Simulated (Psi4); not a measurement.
**BH3 (SMILES [H]B([H])[H]), step by step**

Aim: a structure relaxation (CAM-B3LYP/6-31+G*), then the harmonic vibrations of BH3. The job is set up through an ASE script.

Program for the calculation: Psi4 1.11.

### Step 1. Starting point

BH3 has 4 atoms, charge 0, and is taken as a singlet. As SMILES, `[H]B([H])[H]`. Geometry: relaxed at GFN2-xTB (4 decimals). The run starts from this shape.

Bond lengths: B1–H2 1.164 Å, B1–H3 1.165 Å, B1–H4 1.165 Å. Angles: H2–B1–H3 120.0°, H2–B1–H4 120.0°, H3–B1–H4 120.0°.

### Step 2. A structure relaxation at CAM-B3LYP/6-31+G(d) (density fitting, Cartesian functions) (run 1)

Input file bh3.sdf:

```

     RDKit          3D

  4  3  0  0  0  0  0  0  0  0999 V2000
    0.0001    0.0000   -0.0014 B   0  0  0  0  0  0  0  0  0  0  0  0
    1.1639   -0.0303    0.0153 H   0  0  0  0  0  0  0  0  0  0  0  0
   -0.5553    1.0234   -0.0186 H   0  0  0  0  0  0  0  0  0  0  0  0
   -0.6086   -0.9931    0.0048 H   0  0  0  0  0  0  0  0  0  0  0  0
  2  1  1  0
  3  1  1  0
  4  1  1  0
M  END
$$$$
```

Input file bh3_ase.py:

```python
import numpy as np
from ase.calculators.psi4 import Psi4
from ase.io import read
from ase.optimize import FIRE

a = read('bh3.sdf')
calc = Psi4(atoms=a, method='cam-b3lyp', basis='6-31+G*', memory='1600MB', num_threads=1, charge=0, multiplicity=1, label='psi4-calc')
a.calc = calc

opt = FIRE(a)
done = opt.run(fmax=0.01, steps=60)
print('converged:', done)
for s, p in zip(a.symbols, a.positions):
    print(f'{s:2s} {p[0]:12.6f} {p[1]:12.6f} {p[2]:12.6f}')
```

Launch:

```console
python bh3_ase.py
```

psi4-calc.dat:

```text
[...]
  Running in c1 symmetry.
[...]
  Nuclear repulsion =    7.422452433594467
[...]
  Multiplicity = 1
[...]
  Nalpha       = 4
  Nbeta        = 4
[...]
    Number of basis functions: 25
[...]
   @DF-RKS iter   1:   -26.56191091022110   -6.09696e-01   6.68363e-03 ADIIS/DIIS
[...]
   @DF-RKS iter   7:   -26.58270572841692   -1.08358e-12   4.02980e-09 DIIS
[...]
    Orbital Energies [Eh]
    ---------------------
    Doubly Occupied:
       1A     -6.848081     2A     -0.591381     3A     -0.419753
       4A     -0.419749
[...]
  @DF-RKS Final Energy:   -26.58270572841692
   => Energetics <=
    Nuclear Repulsion Energy =              7.4224524335944668
    One-Electron Energy =                 -49.0522750980056443
    Two-Electron Energy =                  18.6063970502144933
    DFT Exchange-Correlation Energy =      -3.5592801142202313
    Empirical Dispersion Energy =           0.0000000000000000
    VV10 Nonlocal Energy =                  0.0000000000000000
    Total Energy =                        -26.5827057284169186
[...]
 Multipole Moments:
 ------------------------------------------------------------------------------------
     Multipole            Electronic (a.u.)      Nuclear  (a.u.)        Total (a.u.)
 ------------------------------------------------------------------------------------
 L = 1.  Multiply by 2.5417464519 to convert [e a0] to [Debye]
 Dipole X            :          0.0000610           -0.0000238            0.0000372
 Dipole Y            :          0.0000113            0.0000080            0.0000194
 Dipole Z            :         -0.0002757            0.0002005           -0.0000752
 Magnitude           :                                                    0.0000861
[...]
  -Total Gradient:
     Atom            X                  Y                   Z
    ------   -----------------  -----------------  -----------------
       1        0.000036153680     0.000022508890    -0.000018735357
       2       -0.000191724319     0.000009635257     0.000003811353
       3        0.000084649241    -0.000144861946     0.000009082698
       4        0.000069680022     0.000110975800     0.000005847378
[...]
```

On the terminal:

```text
Step     Time          Energy          fmax
FIRE:    0 hh:mm:ss     -723.319710        0.780831
FIRE:    1 hh:mm:ss     -723.335126        0.556850
FIRE:    2 hh:mm:ss     -723.350021        0.199291
FIRE:    3 hh:mm:ss     -723.350117        0.191021
FIRE:    4 hh:mm:ss     -723.350373        0.179067
FIRE:    5 hh:mm:ss     -723.350825        0.155858
FIRE:    6 hh:mm:ss     -723.351364        0.122784
FIRE:    7 hh:mm:ss     -723.351858        0.084009
FIRE:    8 hh:mm:ss     -723.352185        0.040162
FIRE:    9 hh:mm:ss     -723.352266        0.012138
FIRE:   10 hh:mm:ss     -723.352266        0.011903
FIRE:   11 hh:mm:ss     -723.352266        0.011437
FIRE:   12 hh:mm:ss     -723.352266        0.010755
FIRE:   13 hh:mm:ss     -723.352267        0.009873
converged: True
B      0.000033     0.000001    -0.000037
H      1.192368    -0.031144     0.015209
H     -0.568942     1.048272    -0.019520
H     -0.623356    -1.017116     0.004449
```

It took 18 s on 1 thread of AMD EPYC 9R45 (Zen 5), shared host; peak memory 0.42 GiB.

Steps, from the record of the run:

| step | energy from the first frame kept (eV) | largest force (eV/Å) |
| --- | --- | --- |
| 0 | 0.0000 | 0.7808 |
| 1 | -0.0154 | 0.5568 |
| 2 | -0.0303 | 0.1993 |
| 3 | -0.0304 | 0.1910 |
| 4 | -0.0307 | 0.1791 |
| 5 | -0.0311 | 0.1559 |
| 6 | -0.0317 | 0.1228 |
| 7 | -0.0321 | 0.0840 |
| 8 | -0.0325 | 0.0402 |
| 9 | -0.0326 | 0.0121 |
| 10 | -0.0326 | 0.0119 |
| 11 | -0.0326 | 0.0114 |
| 12 | -0.0326 | 0.0108 |
| 13 | -0.0326 | 0.0099 |

After the run. Bond lengths: B1–H2 1.193 Å, B1–H3 1.193 Å, B1–H4 1.193 Å. Angles: H2–B1–H3 120.0°, H2–B1–H4 120.0°, H3–B1–H4 120.0°.

### Step 3. The harmonic vibrations at CAM-B3LYP/6-31+G(d) (density fitting, Cartesian functions) (run 2)

Input file bh3_ase.py:

```python
import numpy as np
from ase.calculators.psi4 import Psi4
from ase import Atoms
from ase.vibrations import Vibrations

mol = Atoms(['B', 'H', 'H', 'H'], positions=[
    [0.000081, -0.000001, -0.001009],
    [1.192415, -0.031145, 0.014238],
    [-0.568895, 1.048270, -0.020492],
    [-0.623308, -1.017117, 0.003478],
])
calc = Psi4(atoms=mol, method='cam-b3lyp', basis='6-31+G*', memory='1600MB', num_threads=1, charge=0, multiplicity=1, label='bh3')
mol.calc = calc

vib = Vibrations(mol, delta=0.005)
vib.run()
vib.summary()
```

Launch:

```console
python bh3_ase.py
```

bh3.dat:

```text
[...]
  Running in c1 symmetry.
[...]
  Nuclear repulsion =    7.422393811692310
[...]
  Multiplicity = 1
[...]
  Nalpha       = 4
  Nbeta        = 4
[...]
    Number of basis functions: 25
[...]
   @DF-RKS iter   1:   -26.56191088172616   -6.09700e-01   6.68354e-03 DIIS/ADIIS
[...]
   @DF-RKS iter   7:   -26.58270521503626   -1.17950e-12   4.81232e-09 DIIS
[...]
    Orbital Energies [Eh]
    ---------------------
    Doubly Occupied:
       1A     -6.848084     2A     -0.591380     3A     -0.419754
       4A     -0.419745
[...]
  @DF-RKS Final Energy:   -26.58270521503626
   => Energetics <=
    Nuclear Repulsion Energy =              7.4223938116923103
    One-Electron Energy =                 -49.0521626425075965
    Two-Electron Energy =                  18.6063374357458500
    DFT Exchange-Correlation Energy =      -3.5592738199668252
    Empirical Dispersion Energy =           0.0000000000000000
    VV10 Nonlocal Energy =                  0.0000000000000000
    Total Energy =                        -26.5827052150362633
[...]
 Multipole Moments:
 ------------------------------------------------------------------------------------
     Multipole            Electronic (a.u.)      Nuclear  (a.u.)        Total (a.u.)
 ------------------------------------------------------------------------------------
 L = 1.  Multiply by 2.5417464519 to convert [e a0] to [Debye]
 Dipole X            :          0.0000756           -0.0000249            0.0000507
 Dipole Y            :          0.0000102            0.0000088            0.0000191
 Dipole Z            :         -0.0058073            0.0042217           -0.0015856
 Magnitude           :                                                    0.0015865
[...]
  -Total Gradient:
     Atom            X                  Y                   Z
    ------   -----------------  -----------------  -----------------
       1        0.000042614993     0.000032281884    -0.000397642857
       2       -0.000195420625     0.000010396808     0.000130187408
       3        0.000086498186    -0.000139589538     0.000135536992
       4        0.000066848331     0.000098741062     0.000131878935
[...]
```

Standard output:

```text
---------------------
  #    meV     cm^-1
---------------------
  0    5.7i     46.2i
  1    5.1i     41.4i
  2    2.5i     20.6i
  3    2.0i     16.0i
  4    0.9       7.5
  5    2.3      18.3
  6  143.8    1159.4
  7  150.6    1214.7
  8  150.7    1215.1
  9  323.4    2608.4
 10  340.1    2742.8
 11  340.1    2743.3
---------------------
Zero-point energy: 0.726 eV
```

Run time: 33 s. Hardware: 1 thread of AMD EPYC 9R45 (Zen 5), shared host; peak memory 0.56 GiB.

### Step 4. Outcome

| quantity | value |
| --- | --- |
| run 1, CAM-B3LYP/6-31+G*: total energy at the end | -26.58271 Eh |
| run 1, CAM-B3LYP/6-31+G*: dipole moment | 0.00 D |
| run 1, CAM-B3LYP/6-31+G*: HOMO energy | -11.42 eV |
| run 1, CAM-B3LYP/6-31+G*: LUMO energy | -0.87 eV |
| run 1, CAM-B3LYP/6-31+G*: HOMO–LUMO gap | 10.55 eV |

**Reading.** The optimisation (run 1, CAM-B3LYP/6-31+G*) took 13 steps and changed the energy by -0.033 eV.
